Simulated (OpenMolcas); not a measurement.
# A workflow on triplet AlH

Aim: a single-point energy (UHF/3-21G), then the energy (CASSCF(2,2)/3-21G), then the energy (CASPT2(2,2)/3-21G), then the energy (SC-NEVPT2(2,2)/3-21G), then the energy (MRCI(2,2)/3-21G) of triplet AlH. 

The calculation is run with OpenMolcas 26.06.

### 1 The structure to begin with

The species is AlH (2 atoms), meant as a triplet with charge 0. As SMILES of the parent species, `[AlH]`. The coordinates come from a PBE0-D4/def2-TZVP relaxation. That shape belongs to the parent species and isn't relaxed for this state.

Bond lengths: Al1–H2 1.665 Å.

### 2 A single-point energy at UHF/3-21G (run 1)

Contents of step1.input:

```
* AlH Hartree-Fock
&GATEWAY
BasLib=$CurrDir
BasisSet
Al.3-21G....
Al1 0.000000 0.000000 -0.025640 angstrom
End of Basis
BasisSet
H.3-21G....
H2 0.000000 0.000000 1.639110 angstrom
End of Basis
&SEWARD
&SCF
UHF
Spin=3
Scramble=0.25
PrOrbitals=1 1
```

The basis set 3-21G is read from a file made from the Basis Set Exchange's data (not shown).

Run with:

```
$ export MOLCAS_MEM=1860
$ pymolcas step1.input > step1.log
```

Output (excerpt; [...] marks lines left out):

```text
--- Start Module: gateway ---
[...]
--- Stop Module: gateway /rc=_RC_ALL_IS_WELL_ ---
--- Start Module: seward ---
[...]
      Basis functions           15
--- Stop Module: seward /rc=_RC_ALL_IS_WELL_ ---
--- Start Module: scf ---
[...]
       Convergence after  16 Iterations
[...]
::    Total SCF energy                               -241.0805849080
[...]
      Total spin, S                                     1.0019204413
[...]
      Total electronic charge=   14.000000
      Total            charge=   -0.000000
[...]
      Dipole Moment (debye):
      Origin of the operator (angstrom)=    0.0000    0.0000    0.0343
                   X=  8.6606E-07               Y=  6.1534E-07               Z= -1.1029E+00           Total=  1.1029E+00
      Quadrupole Moment (debye*angstrom):
[...]
--- Stop Module: scf /rc=_RC_ALL_IS_WELL_ ---
[...]
```

Run time: 1.5 s. Hardware: 1 thread of Arm Neoverse V2, shared host; peak memory 0.37 GiB.

### 3 The energy at CASSCF(2,2)/3-21G (run 2)

Contents of step2.inp:

```
* AlH CASSCF

&gateway
  baslib=$CurrDir
  basisset
  Al.3-21G....
  Al1 0.000000 0.000000 -0.025640 angstrom
  End of Basis
  basisset
  H.3-21G....
  H2 0.000000 0.000000 1.639110 angstrom
  End of Basis

&seward

&rasscf
  fileorb=$CurrDir/step1.UnaOrb
  spin=3
  nactel=2 0 0
  inactive=6
  ras2=2
  orblisting=Nothing
```

The basis set 3-21G is read from a file made from the Basis Set Exchange's data (not shown).

Run with:

```
$ export MOLCAS_MEM=1860
$ pymolcas step2.inp > step2.log
```

Output (excerpt; [...] marks lines left out):

```text
--- Start Module: gateway ---
[...]
--- Stop Module: gateway /rc=_RC_ALL_IS_WELL_ ---
--- Start Module: seward ---
[...]
      Basis functions           15
--- Stop Module: seward /rc=_RC_ALL_IS_WELL_ ---
--- Start Module: rasscf ---
[...]
      Number of active orbitals                  2
[...]
      Spin quantum number                      1.0
[...]
      Active orbitals                            2
[...]
      Number of CSFs                             1
[...]
      Number of root(s) required                 1
[...]
      Convergence after 10 iterations
[...]
      printout of CI-coefficients larger than  0.05 for root  1
      energy=    -241.079744
      conf/sym  11     Coeff  Weight
             1  uu   1.00000 1.00000
      Natural orbitals and occupation numbers for root  1
      sym 1:   1.000000   1.000000
      ************************************************************************************************************************
      *                                                    Final results                                                     *
[...]
::    RASSCF root number  1 Total energy:   -241.07974367
[...]
      Total electronic charge=   14.000000
      Total            charge=   -0.000000
[...]
      Dipole Moment (debye):
      Origin of the operator (angstrom)=    0.0000    0.0000    0.0343
                   X=  1.8097E-08               Y=  1.9511E-08               Z= -1.1465E+00           Total=  1.1465E+00
      Quadrupole Moment (debye*angstrom):
[...]
--- Stop Module: rasscf /rc=_RC_ALL_IS_WELL_ ---
[...]
```

Wall time 1.4 s (1 thread of Arm Neoverse V2, shared host); peak memory 0.37 GiB.

### 4 A single-point energy at CASPT2(2,2)/3-21G (run 3)

Contents of step3.inp:

```
&GATEWAY
  BasLib=$CurrDir
  BasisSet
  Al.3-21G....
  Al1 0.000000 0.000000 -0.025640 angstrom
  End of Basis
  BasisSet
  H.3-21G....
  H2 0.000000 0.000000 1.639110 angstrom
  End of Basis

&SEWARD

&RASSCF
  FileOrb=$CurrDir/step2.RasOrb
  Spin=3
  Nactel=2 0 0
  Inactive=6
  Ras2=2
  OrbListing=Nothing

&CASPT2
  Imaginary=0.1
  Frozen=5
```

The basis set 3-21G is read from a file made from the Basis Set Exchange's data (not shown).

Run with:

```
$ export MOLCAS_MEM=1860
$ pymolcas step3.inp > step3.log
```

Output (excerpt; [...] marks lines left out):

```text
--- Start Module: gateway ---
[...]
--- Stop Module: gateway /rc=_RC_ALL_IS_WELL_ ---
[...]
      Basis functions           15
[...]
--- Start Module: rasscf ---
[...]
      Number of active orbitals                  2
[...]
      Spin quantum number                      1.0
[...]
      Active orbitals                            2
[...]
      Number of CSFs                             1
[...]
      Number of root(s) required                 1
[...]
      Convergence after  4 iterations
[...]
      printout of CI-coefficients larger than  0.05 for root  1
      energy=    -241.079744
      conf/sym  11     Coeff  Weight
             1  uu   1.00000 1.00000
      Natural orbitals and occupation numbers for root  1
      sym 1:   1.000000   1.000000
      ************************************************************************************************************************
      *                                                    Final results                                                     *
[...]
::    RASSCF root number  1 Total energy:   -241.07974367
[...]
      Total electronic charge=   14.000000
      Total            charge=   -0.000000
[...]
      Dipole Moment (debye):
      Origin of the operator (angstrom)=    0.0000    0.0000    0.0343
                   X=  8.4132E-09               Y=  8.7599E-09               Z= -1.1465E+00           Total=  1.1465E+00
      Quadrupole Moment (debye*angstrom):
[...]
--- Stop Module: rasscf /rc=_RC_ALL_IS_WELL_ ---
--- Start Module: caspt2 ---
[...]
 ###    WARNING: User changed nr of frozen orbitals.                         ###
 ###############################################################################
[...]
      E2 (Variational):          -0.0184094336
      Total energy:            -241.0981531084
[...]
      Reference weight:           0.98846
[...]
::    CASPT2 Root  1     Total energy:   -241.09815311
[...]
--- Stop Module: caspt2 /rc=_RC_ALL_IS_WELL_ ---
[...]
```

It took 1.4 s on 1 thread of Arm Neoverse V2, shared host; peak memory 0.37 GiB.

(Continued in part 2 of 2.)
